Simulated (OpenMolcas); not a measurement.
# A workflow on doublet [PH3]+

Wanted: a single-point energy (ROHF/STO-3G), then a single-point energy (CASSCF(3,3)/STO-3G), then a single-point energy (CASPT2(3,3)/STO-3G), then the energy (SC-NEVPT2(3,3)/STO-3G), then the energy (MRCI(3,3)/STO-3G) of doublet [PH3]+. 

The results are computed with OpenMolcas 26.06.

1 further run of the same task is left out (set aside as unsound or not needed).

## 1. The structure to begin with

[PH3]+: 4 atoms, total charge +1, spin state doublet. As SMILES of the parent species, `P`. The coordinates come from a PBE0-D4/def2-TZVP relaxation. That shape belongs to the parent species and isn't relaxed for this state.

Bond lengths: P1–H2 1.420 Å, P1–H3 1.420 Å, P1–H4 1.420 Å. Angles: H2–P1–H3 93.1°, H2–P1–H4 93.1°, H3–P1–H4 93.1°.

## 2. The energy at ROHF/STO-3G (run 1)

step1.inp reads:

```
&GATEWAY
  BASLIB = $CurrDir
  COORD
  4
  bohr
  P      0.65384524    -0.61699558    -0.62890085
  H      1.19222821    -0.06425069     1.94074873
  H     -1.90011962    -1.25288842    -0.10809233
  H      0.05423514     1.93413469    -1.20356657
  BASIS = STO-3G
  GROUP = NoSym

&SEWARD

&SCF
  UHF
  CHARGE = 1
  SPIN = 2
  SCRAMBLE = 0.25
  PRORBITALS = 1 1

&RASSCF
  FILEORB = $Project.UnaOrb
  SPIN = 2
  NACTEL = 1 0 0
  INACTIVE = 8
  RAS2 = 1
  OUTORBITALS = Canonical
  ORBLISTING = Nothing
```

The basis set STO-3G is read from a file made from the Basis Set Exchange's data (not shown).

Run with:

```bash
export MOLCAS_MEM=1860
pymolcas step1.inp > step1.log
```

What it wrote:

```text
--- Start Module: gateway ---
[...]
--- Stop Module: gateway /rc=_RC_ALL_IS_WELL_ ---
[...]
      Basis functions           12
[...]
--- Start Module: scf ---
[...]
       Convergence after  14 Iterations
[...]
::    Total SCF energy                               -338.3618431709
[...]
      Total spin, S                                     0.5013949922
[...]
--- Stop Module: scf /rc=_RC_ALL_IS_WELL_ ---
[...]
--- Start Module: rasscf ---
[...]
      Number of active orbitals                  1
[...]
      Spin quantum number                      0.5
[...]
      Active orbitals                            1
[...]
      Number of CSFs                             1
[...]
      Number of root(s) required                 1
[...]
      Convergence after  7 iterations
[...]
      printout of CI-coefficients larger than  0.05 for root  1
      energy=    -338.361434
      conf/sym  1     Coeff  Weight
             1  u   1.00000 1.00000
      Natural orbitals and occupation numbers for root  1
      sym 1:   1.000000
      ************************************************************************************************************************
      *                                                    Final results                                                     *
[...]
::    RASSCF root number  1 Total energy:   -338.36143365
[...]
      Total electronic charge=   17.000000
      Total            charge=    1.000000
[...]
      Dipole Moment (debye):
      Origin of the operator (angstrom)=    0.3050   -0.2878   -0.2933
                   X= -1.4833E-01               Y=  1.3998E-01               Z=  1.4267E-01           Total=  2.4890E-01
      Center of Charge (angstrom)
[...]
--- Stop Module: rasscf /rc=_RC_ALL_IS_WELL_ ---
[...]
```

Run time: 4.2 s. Hardware: 1 thread of AMD EPYC 7R43 (Zen 3), shared host; peak memory 0.37 GiB.

## 3. The energy at CASSCF(3,3)/STO-3G (run 2)

step2.input reads:

```
* H3P CASSCF
&gateway
baslib=$CurrDir
coord
4
bohr
P      0.65384524    -0.61699558    -0.62890085
H      1.19222821    -0.06425069     1.94074873
H     -1.90011962    -1.25288842    -0.10809233
H      0.05423514     1.93413469    -1.20356657
basis=STO-3G
group=NoSym
&seward
&rasscf
fileorb=$CurrDir/step1.RasOrb
spin=2
nactel=3 0 0
inactive=7
ras2=3
orblisting=Nothing
```

The basis set STO-3G is read from a file made from the Basis Set Exchange's data (not shown).

Run with:

```bash
export MOLCAS_MEM=1860
pymolcas step2.input > step2.log
```

What it wrote:

```text
--- Start Module: gateway ---
[...]
--- Stop Module: gateway /rc=_RC_ALL_IS_WELL_ ---
--- Start Module: seward ---
[...]
      Basis functions           12
--- Stop Module: seward /rc=_RC_ALL_IS_WELL_ ---
[...]
--- Start Module: rasscf ---
[...]
      Number of active orbitals                  3
[...]
      Spin quantum number                      0.5
[...]
      Active orbitals                            3
[...]
      Number of CSFs                             8
[...]
      Number of root(s) required                 1
[...]
      Convergence after 14 iterations
[...]
      printout of CI-coefficients larger than  0.05 for root  1
      energy=    -338.380271
      conf/sym  111     Coeff  Weight
             1  2u0  -0.99171 0.98350
             8  0u2  -0.11162 0.01246
      Natural orbitals and occupation numbers for root  1
      sym 1:   1.968666   1.001322   0.030011
      ************************************************************************************************************************
      *                                                    Final results                                                     *
[...]
::    RASSCF root number  1 Total energy:   -338.38027093
[...]
      Total electronic charge=   17.000000
      Total            charge=    1.000000
[...]
      Dipole Moment (debye):
      Origin of the operator (angstrom)=    0.3050   -0.2878   -0.2933
                   X= -1.6184E-01               Y=  1.3766E-01               Z=  1.1182E-01           Total=  2.4009E-01
      Center of Charge (angstrom)
[...]
--- Stop Module: rasscf /rc=_RC_ALL_IS_WELL_ ---
[...]
```

It took 3 s on 1 thread of AMD EPYC 7R43 (Zen 3), shared host; peak memory 0.37 GiB.

## 4. A single-point energy at CASPT2(3,3)/STO-3G (run 3)

step3.input reads:

```
* H3P CASPT2

&GATEWAY
 BasLib=$CurrDir
 Coord
 4
 bohr
 P      0.65384524    -0.61699558    -0.62890085
 H      1.19222821    -0.06425069     1.94074873
 H     -1.90011962    -1.25288842    -0.10809233
 H      0.05423514     1.93413469    -1.20356657
 Basis=STO-3G
 Group=NoSym

&SEWARD

&RASSCF
 FileOrb=$CurrDir/step2.RasOrb
 Spin=2
 Nactel=3 0 0
 Inactive=7
 Ras2=3
 OrbListing=Nothing

&CASPT2
 Imaginary=0.1
 Frozen=5
```

The basis set STO-3G is read from a file made from the Basis Set Exchange's data (not shown).

Run with:

```bash
export MOLCAS_MEM=1860
pymolcas step3.input > step3.log
```

What it wrote:

```text
--- Start Module: gateway ---
[...]
--- Stop Module: gateway /rc=_RC_ALL_IS_WELL_ ---
[...]
      Basis functions           12
[...]
--- Start Module: rasscf ---
[...]
      Number of active orbitals                  3
[...]
      Spin quantum number                      0.5
[...]
      Active orbitals                            3
[...]
      Number of CSFs                             8
[...]
      Number of root(s) required                 1
[...]
      Convergence after  4 iterations
[...]
      printout of CI-coefficients larger than  0.05 for root  1
      energy=    -338.380271
      conf/sym  111     Coeff  Weight
             1  2u0  -0.99171 0.98350
             8  0u2  -0.11162 0.01246
      Natural orbitals and occupation numbers for root  1
      sym 1:   1.968666   1.001322   0.030011
      ************************************************************************************************************************
      *                                                    Final results                                                     *
[...]
::    RASSCF root number  1 Total energy:   -338.38027093
[...]
      Total electronic charge=   17.000000
      Total            charge=    1.000000
[...]
      Dipole Moment (debye):
      Origin of the operator (angstrom)=    0.3050   -0.2878   -0.2933
                   X= -1.6183E-01               Y=  1.3766E-01               Z=  1.1182E-01           Total=  2.4009E-01
      Center of Charge (angstrom)
[...]
--- Stop Module: rasscf /rc=_RC_ALL_IS_WELL_ ---
[...]
--- Start Module: caspt2 ---
[...]
 ###    WARNING: User changed nr of frozen orbitals.                         ###
 ###############################################################################
[...]
      E2 (Variational):          -0.0285384123
      Total energy:            -338.4088093391
[...]
      Reference weight:           0.98543
[...]
::    CASPT2 Root  1     Total energy:   -338.40880934
[...]
--- Stop Module: caspt2 /rc=_RC_ALL_IS_WELL_ ---
[...]
```

Run time: 3.3 s. Hardware: 1 thread of AMD EPYC 7R43 (Zen 3), shared host; peak memory 0.37 GiB.

## 5. The energy at SC-NEVPT2(3,3)/STO-3G (run 4)

step4.input reads:

```
&GATEWAY
 BASLIB
 $CurrDir
 COORD
 4
 bohr
 P      0.65384524    -0.61699558    -0.62890085
 H      1.19222821    -0.06425069     1.94074873
 H     -1.90011962    -1.25288842    -0.10809233
 H      0.05423514     1.93413469    -1.20356657
 BASIS
 STO-3G
 GROUP
 NoSym

&SEWARD

&RASSCF
 FILEORB
 $CurrDir/step2.RasOrb
 SPIN
 2
 NACTEL
 3 0 0
 INACTIVE
 7
 RAS2
 3
 ORBLISTING
 Nothing

&CASPT2
 SC-NEVPT2
 FROZEN
 5
```

The basis set STO-3G is read from a file made from the Basis Set Exchange's data (not shown).

Run with:

```bash
export MOLCAS_MEM=1860
pymolcas step4.input > step4.log
```

What it wrote:

```text
--- Start Module: gateway ---
[...]
--- Stop Module: gateway /rc=_RC_ALL_IS_WELL_ ---
[...]
      Basis functions           12
[...]
--- Start Module: rasscf ---
[...]
      Number of active orbitals                  3
[...]
      Spin quantum number                      0.5
[...]
      Active orbitals                            3
[...]
      Number of CSFs                             8
[...]
      Number of root(s) required                 1
[...]
      Convergence after  4 iterations
[...]
      printout of CI-coefficients larger than  0.05 for root  1
      energy=    -338.380271
      conf/sym  111     Coeff  Weight
             1  2u0  -0.99171 0.98350
             8  0u2  -0.11162 0.01246
      Natural orbitals and occupation numbers for root  1
      sym 1:   1.968666   1.001322   0.030011
      ************************************************************************************************************************
      *                                                    Final results                                                     *
[...]
::    RASSCF root number  1 Total energy:   -338.38027093
[...]
      Total electronic charge=   17.000000
      Total            charge=    1.000000
[...]
      Dipole Moment (debye):
      Origin of the operator (angstrom)=    0.3050   -0.2878   -0.2933
                   X= -1.6183E-01               Y=  1.3766E-01               Z=  1.1182E-01           Total=  2.4009E-01
      Center of Charge (angstrom)
[...]
--- Stop Module: rasscf /rc=_RC_ALL_IS_WELL_ ---
[...]
--- Start Module: caspt2 ---
[...]
 ###    WARNING: User changed nr of frozen orbitals.                         ###
 ###############################################################################
[...]
      E2 (Variational):          -0.0276035844
[...]
      E2 (Variational):          -0.0274992651
      Total energy:            -338.4077701919
[...]
      Reference weight:           0.98640
[...]
::    SC-NEVPT2 Root  1     Total energy:   -338.40777019
[...]
--- Stop Module: caspt2 /rc=_RC_ALL_IS_WELL_ ---
[...]
```

Wall time 2.9 s (1 thread of AMD EPYC 7R43 (Zen 3), shared host); peak memory 0.37 GiB.

## 6. The energy at MRCI(3,3)/STO-3G (run 5)

step5.input reads:

```
>>> EXPORT MOLCAS_PRINT=2
&GATEWAY
BasLib = $CurrDir
Coord
4
bohr
P      0.65384524    -0.61699558    -0.62890085
H      1.19222821    -0.06425069     1.94074873
H     -1.90011962    -1.25288842    -0.10809233
H      0.05423514     1.93413469    -1.20356657
Basis = STO-3G
Group = NoSym
&SEWARD
&RASSCF
FileOrb = $CurrDir/step2.RasOrb
Spin = 2
Nactel = 3 0 0
Inactive = 7
Ras2 = 3
OrbListing = Nothing
&MOTRA
LumOrb
Frozen = 5
&GUGA
Electrons = 7
Spin = 2
Inactive = 2
Active = 3
CIAll = 1
&MRCI
SDCI
```

The basis set STO-3G is read from a file made from the Basis Set Exchange's data (not shown).

Run with:

```bash
export MOLCAS_MEM=1860
pymolcas step5.input > step5.log
```

What it wrote:

```text
--- Start Module: gateway ---
[...]
--- Stop Module: gateway /rc=_RC_ALL_IS_WELL_ ---
[...]
      Basis functions           12
[...]
      Number of active orbitals                  3
[...]
      Spin quantum number                      0.5
[...]
      Active orbitals                            3
[...]
      Number of CSFs                             8
[...]
      Number of root(s) required                 1
[...]
      Convergence after  4 iterations
[...]
      printout of CI-coefficients larger than  0.05 for root  1
      energy=    -338.380271
      conf/sym  111     Coeff  Weight
             1  2u0  -0.99171 0.98350
             8  0u2  -0.11162 0.01246
      Natural orbitals and occupation numbers for root  1
      sym 1:   1.968666   1.001322   0.030011
      ************************************************************************************************************************
      *                                                    Final results                                                     *
[...]
::    RASSCF root number  1 Total energy:   -338.38027093
[...]
      Dipole Moment (debye):
      Origin of the operator (angstrom)=    0.3050   -0.2878   -0.2933
                   X= -1.6183E-01               Y=  1.3766E-01               Z=  1.1182E-01           Total=  2.4009E-01
      Center of Charge (angstrom)
[...]
      *** WARNING: Default frozen orbitals is overwritten by user input.
      *** Default values:   5
[...]
--- Start Module: guga ---
[...]
--- Stop Module: guga /rc=_RC_ALL_IS_WELL_ ---
--- Start Module: mrci ---
[...]
       (But an ACPF correction will be computed)
       USE THE DEFAULT ACPF G-VALUE GFAC=  0.28571428571428570
[...]
                      CI ENERGY:  -338.42397093
[...]
                ACPF CORRECTION:    -0.00113091
[...]
      Total electronic charge=   17.000000
      Total            charge=    1.000000
[...]
     ACPF CORRECTION:     -0.00113091
[...]
  CI State   1     Total energy:   -338.42397093     QDav:     -0.00159984     QACPF:     -0.00113091
[...]
--- Stop Module: mrci /rc=_RC_ALL_IS_WELL_ ---
[...]
```

Wall time 3.3 s (1 thread of AMD EPYC 7R43 (Zen 3), shared host); peak memory 0.37 GiB.

## 7. What came out

| quantity | value |
| --- | --- |
| run 1, ROHF/STO-3G: total energy | -338.36143 Eh |
| run 2, CASSCF(3,3)/STO-3G: total energy | -338.38027 Eh |
| run 3, CASPT2(3,3)/STO-3G: total energy | -338.40881 Eh |
| run 4, SC-NEVPT2(3,3)/STO-3G: total energy | -338.40777 Eh |
| run 5, MRCI(3,3)/STO-3G: total energy | -338.42397 Eh |

**Reading.** Mulliken charges (run 3, CASPT2(3,3)/STO-3G) of the CASSCF density run from +0.07 on H2 to +0.76 on P1; they depend strongly on the basis. Mulliken charges (run 4, SC-NEVPT2(3,3)/STO-3G) of the CASSCF density run from +0.07 on H2 to +0.76 on P1; they depend strongly on the basis. Mulliken charges (run 5, MRCI(3,3)/STO-3G) of the CASSCF density run from +0.07 on H2 to +0.76 on P1.
